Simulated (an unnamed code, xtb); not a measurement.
One start relaxed at several levels (xtb for GFN2-xTB, else the unnamed code in def2-TZVP; correlated levels with the program's default frozen cores; the unnamed code runs unrestricted): HO2 (intended: SMILES [O]O), bond O1-H3 stretched by 1.4 A.

```xyz
3

O     -0.7021     0.3095     0.0998
O     -0.1880     1.0272    -0.8589
H      0.8902    -1.3367     0.7590
```
Charge 0, spin multiplicity 2.

Bonds are judged by distance (1.2 times the sum of covalent radii, 1.32 for bridging hydrogen, 1.5 where pieces are held stiffly; atoms across a flat four-ring of two O, N, S or halogen bridges, and doubly bridged s-block atoms, are not joined).

The multiplicity alone is fixed; the levels may sit in different spatial states.

| level | first stationary point | lowering from it (kcal/mol) | final structure | point group | O–O bonds (Å) | lowest mode (cm⁻¹) | rough cost (core-s, shared machine) |
|---|---|---|---|---|---|---|---|
| GFN2-xTB | minimum | 0.0 | same bonds | Cs | 1.302 | 1281 | - |
| HF | very flat minimum (lowest mode 4 cm⁻¹; its symmetry is not resolved) | 0.0 | separated O2 + H (closest contact O···H 4.6 Å) | Cs | 1.158 | 4 | 20 |
| MP2 | very flat minimum (lowest mode 9 cm⁻¹; its symmetry is not resolved) | 0.0 | separated O2 + H (closest contact O···H 3.8 Å) | Cs | 1.223 | 9 | 60 |
| CCSD(T) | very flat minimum (lowest mode 13 cm⁻¹; its symmetry is not resolved) | 0.0 | separated O2 + H (closest contact O···H 3.8 Å) | Cs | 1.212 | 13 | 1000 |

GFN2-xTB: This xTB method has no spin polarisation; the multiplicity only sets the occupations.
HF: Another start of this set ends 35.6 kcal/mol lower at this level (the intended structure, SMILES [O]O; Cs).
HF: <S²> is 1.79 against 0.75 for a pure state, so the energy is that of a mixture of spin states.
HF, MP2, CCSD(T): Which piece holds the spin is not read from the run.
HF, MP2, CCSD(T): Distances between the pieces and their soft modes are only loosely converged.
MP2: Another start of this set ends 41.0 kcal/mol lower at this level (the intended structure, SMILES [O]O; Cs).
MP2, CCSD(T): <S²> of the reference determinant is 1.80 against 0.75 for a pure state, so the energy is that of a mixture of spin states.
CCSD(T): Another start of this set ends 49.7 kcal/mol lower at this level (the intended structure, SMILES [O]O; Cs).
